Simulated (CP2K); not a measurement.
# N2H3 (hydrazinyl radical) at UBLYP-D3(BJ)/DZVP-MOLOPT-SR-GTH (core potential)

What is the energy change on altering one bond length of N2H3 (hydrazinyl radical) at UBLYP-D3(BJ)/DZVP-MOLOPT-SR-GTH (core potential)? 

The results are computed with CP2K 2026.2.

2 further runs of the same task are left out: 2 set aside as unsound or not needed.

## 1. The structure to begin with

N2H3: 5 atoms, total charge 0, spin state doublet. As SMILES, `[NH]N`. The coordinates come from a PBE0-D4/def2-TZVP relaxation. This is one conformer, not always the lowest.

Bond lengths: N1–N2 1.338 Å, N1–H3 1.021 Å, N2–H4 1.008 Å, N2–H5 1.012 Å. Angles: N1–N2–H4 113.9°, N1–N2–H5 120.9°, N2–N1–H3 106.1°, H4–N2–H5 114.6°.

## 2. The energy at UBLYP-D3(BJ)/DZVP-MOLOPT-SR-GTH (core potential)

qs.inp

```
&GLOBAL
   PROJECT qs
   RUN_TYPE ENERGY
   PRINT_LEVEL MEDIUM
&END
&FORCE_EVAL
   METHOD Quickstep
   &DFT
      BASIS_SET_FILE_NAME BASIS_MOLOPT
      POTENTIAL_FILE_NAME GTH_POTENTIALS
      MULTIPLICITY 2
      UKS T
      &QS
         METHOD GPW
         EPS_DEFAULT 1.0E-10
      &END
      ! plane-wave cutoff in Ry
      &MGRID
         CUTOFF 400
         REL_CUTOFF 50
         NGRIDS 4
      &END
      &POISSON
         PERIODIC NONE
         POISSON_SOLVER MULTIPOLE
      &END
      &SCF
         SCF_GUESS ATOMIC
         EPS_SCF 1.0E-06
         MAX_SCF 30
         &OT
            MINIMIZER CG
            PRECONDITIONER FULL_ALL
         &END
         &OUTER_SCF
            EPS_SCF 1.0E-06
            MAX_SCF 8
         &END
      &END
      ! exchange and correlation
      &XC
         &XC_FUNCTIONAL BLYP
         &END
         &VDW_POTENTIAL
            POTENTIAL_TYPE PAIR_POTENTIAL
            &PAIR_POTENTIAL
               TYPE DFTD3(BJ)
               PARAMETER_FILE_NAME dftd3.dat
               REFERENCE_FUNCTIONAL BLYP
               R_CUTOFF 15
            &END
         &END
      &END
      ! extra output
      &PRINT
         &MOMENTS
            PERIODIC F
            REFERENCE COM
            MAX_MOMENT 1
         &END
         &MO_CUBES
            NLUMO 5
            NHOMO -1
            WRITE_CUBE F
         &END
         &HIRSHFELD OFF
         &END
      &END
   &END
   &SUBSYS
      ! box in angstrom
      &CELL
         ABC 8.8 8.9 8.5
         PERIODIC NONE
      &END
      &COORD
         SCALED T
         N    0.49408580   0.40863876   0.54334353
         N    0.50078352   0.52702753   0.44658000
         H    0.60174943   0.39365000   0.58537059
         H    0.39825057   0.56710506   0.41462941
         H    0.58214943   0.60635000   0.45971176
      &END
      &KIND N
         BASIS_SET DZVP-MOLOPT-SR-GTH-q5
         POTENTIAL GTH-BLYP-q5
      &END
      &KIND H
         BASIS_SET DZVP-MOLOPT-SR-GTH-q1
         POTENTIAL GTH-BLYP-q1
      &END
   &END
&END
```

Launch:

```
$ OMP_NUM_THREADS=1 cp2k.psmp -i qs.inp > qs.out 2>&1
```

The log of the run:

```text
CP2K| version string:                                       CP2K version 2026.2
[...]
 GLOBAL| Method name                                                        CP2K
[...]
 GLOBAL| Run type                                                         ENERGY
[...]
 DFT| Spin unrestricted (spin-polarized) Kohn-Sham calculation               UKS
 DFT| Multiplicity                                                             2
[...]
 DFT| Charge                                                                   0
[...]
 FUNCTIONAL| BECKE88:
 FUNCTIONAL| LYP:
[...]
 QS| Method:                                                                 GPW
[...]
 QS| Density cutoff [a.u.]:                                                200.0
[...]
 QS| Relative density cutoff [a.u.]:                                        25.0
[...]
                             - Atoms:                                          5
[...]
                             - Spherical basis functions:                     41
[...]
 Number of electrons:                                                          7
[...]
     1 OT CG       0.15E+00    0.9     0.15910552       -20.3931122981 -2.04E+01
[...]
    22 OT CG       0.22E+00    1.0     0.00000083       -21.5682483715 -1.56E-10
  *** SCF run converged in    22 steps ***
[...]
  Overlap energy of the core charge distribution:               0.00000025965887
  Self energy of the core charge distribution:                -54.09423064973244
  Core Hamiltonian energy:                                     16.23262439237135
  Hartree energy:                                              22.38639389964711
  Exchange-correlation energy:                                 -6.08974669141487
  Dispersion energy:                                           -0.00328958201294
  Total energy:                                               -21.56824837148291
[...]
                     Mulliken Population Analysis
 #  Atom  Element  Kind  Atomic population (alpha,beta) Net charge  Spin moment
       1     N        1         3.009413     2.280023    -0.289437     0.729390
       2     N        1         2.648453     2.387467    -0.035920     0.260987
       3     H        2         0.448967     0.450851     0.100183    -0.001884
       4     H        2         0.441559     0.439200     0.119242     0.002359
       5     H        2         0.451608     0.442460     0.105933     0.009148
 # Total charge and spin        7.000000     6.000000    -0.000000     1.000000
[...]
  Dipole moment [Debye]
    X=  0.1150846E+01 Y=  0.2315535E+01 Z= -0.4155151E+00  Total=      2.6189312
[...]
 HOMO - LUMO gap [eV] :    4.322918
 ENERGY| Total FORCE_EVAL ( QS ) energy [hartree]            -21.568248371482913
[...]
```

Wall time 34 s (1 thread of Arm Neoverse V2, shared host); peak memory 0.74 GiB.

## 3. The distorted shape, same level

molecule.xyz

```xyz
5

N     -0.205284    -1.134179     0.700811
N     -0.128660     0.235610    -0.368450
H      0.742156    -1.267579     1.058041
H     -1.030950     0.592300    -0.640030
H      0.587360     0.941580    -0.256830
```

gas.inp

```
&GLOBAL
 PROJECT gas
 RUN_TYPE ENERGY
 PRINT_LEVEL MEDIUM
&END GLOBAL

&FORCE_EVAL
 METHOD QUICKSTEP
 &DFT
  BASIS_SET_FILE_NAME BASIS_MOLOPT
  POTENTIAL_FILE_NAME GTH_POTENTIALS
  MULTIPLICITY 2
  UKS T
  &QS
   METHOD GPW
   EPS_DEFAULT 1.0E-10
  &END QS
  &MGRID
   CUTOFF 400
   REL_CUTOFF 50
   NGRIDS 4
  &END MGRID
  &POISSON
   PERIODIC NONE
   POISSON_SOLVER MULTIPOLE
  &END POISSON
  &SCF
   SCF_GUESS ATOMIC
   EPS_SCF 1.0E-06
   MAX_SCF 50
   &OT
    MINIMIZER CG
    PRECONDITIONER FULL_SINGLE_INVERSE
   &END OT
   &OUTER_SCF
    EPS_SCF 1.0E-06
    MAX_SCF 10
   &END OUTER_SCF
  &END SCF
  &XC
   &XC_FUNCTIONAL BLYP
   &END XC_FUNCTIONAL
   &VDW_POTENTIAL
    POTENTIAL_TYPE PAIR_POTENTIAL
    &PAIR_POTENTIAL
     TYPE DFTD3(BJ)
     PARAMETER_FILE_NAME dftd3.dat
     REFERENCE_FUNCTIONAL BLYP
     R_CUTOFF 15
    &END PAIR_POTENTIAL
   &END VDW_POTENTIAL
  &END XC
  &PRINT
   &MOMENTS
    PERIODIC F
    REFERENCE COM
    MAX_MOMENT 1
   &END MOMENTS
   &MO_CUBES
    NLUMO 1
    NHOMO -1
    WRITE_CUBE F
   &END MO_CUBES
   &HIRSHFELD OFF
   &END HIRSHFELD
  &END PRINT
 &END DFT
 &SUBSYS
  &CELL
   ABC 8.8 9.2 8.7
   PERIODIC NONE
  &END CELL
  &TOPOLOGY
   COORD_FILE_NAME molecule.xyz
   COORD_FILE_FORMAT XYZ
   &CENTER_COORDINATES
   &END CENTER_COORDINATES
  &END TOPOLOGY
  &KIND N
   BASIS_SET DZVP-MOLOPT-SR-GTH-q5
   POTENTIAL GTH-BLYP-q5
  &END KIND
  &KIND H
   BASIS_SET DZVP-MOLOPT-SR-GTH-q1
   POTENTIAL GTH-BLYP-q1
  &END KIND
 &END SUBSYS
&END FORCE_EVAL
```

Launch:

```
$ OMP_NUM_THREADS=1 cp2k.psmp gas.inp > gas.out
```

The log of the run:

```text
CP2K| version string:                                       CP2K version 2026.2
[...]
 GLOBAL| Method name                                                        CP2K
[...]
 GLOBAL| Run type                                                         ENERGY
[...]
 DFT| Spin unrestricted (spin-polarized) Kohn-Sham calculation               UKS
 DFT| Multiplicity                                                             2
[...]
 DFT| Charge                                                                   0
[...]
 FUNCTIONAL| BECKE88:
 FUNCTIONAL| LYP:
[...]
 QS| Method:                                                                 GPW
[...]
 QS| Density cutoff [a.u.]:                                                200.0
[...]
 QS| Relative density cutoff [a.u.]:                                        25.0
[...]
                             - Atoms:                                          5
[...]
                             - Spherical basis functions:                     41
[...]
 Number of electrons:                                                          7
[...]
     1 OT CG       0.80E-01    1.0     0.15362665       -20.3598473362 -2.04E+01
[...]
    32 OT CG       0.14E+00    1.1     0.00000078       -21.5217065386 -6.63E-11
  *** SCF run converged in    32 steps ***
[...]
  Overlap energy of the core charge distribution:               0.00000025707842
  Self energy of the core charge distribution:                -54.09423064973244
  Core Hamiltonian energy:                                     15.69991930887535
  Hartree energy:                                              22.80819391613234
  Exchange-correlation energy:                                 -5.93241470480677
  Dispersion energy:                                           -0.00317466612890
  Total energy:                                               -21.52170653858201
[...]
                     Mulliken Population Analysis
 #  Atom  Element  Kind  Atomic population (alpha,beta) Net charge  Spin moment
       1     N        1         2.992342     2.169914    -0.162256     0.822428
       2     N        1         2.679468     2.498909    -0.178377     0.180558
       3     H        2         0.444802     0.447593     0.107605    -0.002791
       4     H        2         0.438182     0.439271     0.122547    -0.001089
       5     H        2         0.445206     0.444313     0.110480     0.000893
 # Total charge and spin        7.000000     6.000000     0.000000     1.000000
[...]
  Dipole moment [Debye]
    X=  0.1126345E+01 Y=  0.1749500E+01 Z=  0.6344804E-01  Total=      2.0816886
[...]
 HOMO - LUMO gap [eV] :    2.998680
 ENERGY| Total FORCE_EVAL ( QS ) energy [hartree]            -21.521706538582006
[...]
```

Run time: 53 s. Hardware: 1 thread of Arm Neoverse V2, shared host; peak memory 0.8 GiB.

## 4. Results

Level: UBLYP-D3(BJ)/DZVP-MOLOPT-SR-GTH (core potential).

```
                                                         quantity         value
                                        first shape: total energy  -21.56825 Eh
                                       first shape: dipole moment        2.62 D
                  first shape: HOMO energy (highest over α and β)      -3.76 eV
                   first shape: LUMO energy (lowest over α and β)      -1.73 eV
                                   first shape: dispersion energy  -8.64 kJ/mol
                                                first shape: ⟨S²⟩         0.754
                                    distorted shape: total energy  -21.52171 Eh
                                   distorted shape: dipole moment        2.08 D
              distorted shape: HOMO energy (highest over α and β)      -5.44 eV
               distorted shape: LUMO energy (lowest over α and β)      -3.32 eV
                               distorted shape: dispersion energy  -8.34 kJ/mol
                                            distorted shape: ⟨S²⟩         0.755
energy change with the N1–N2 bond stretched from 1.338 to 1.739 Å      1.266 eV
```

**Reading.** With the N1–N2 bond stretched from 1.338 to 1.739 Å the energy rises by 1.27 eV (122 kJ/mol). The first shape isn't relaxed at this level, so the change isn't measured from a minimum.
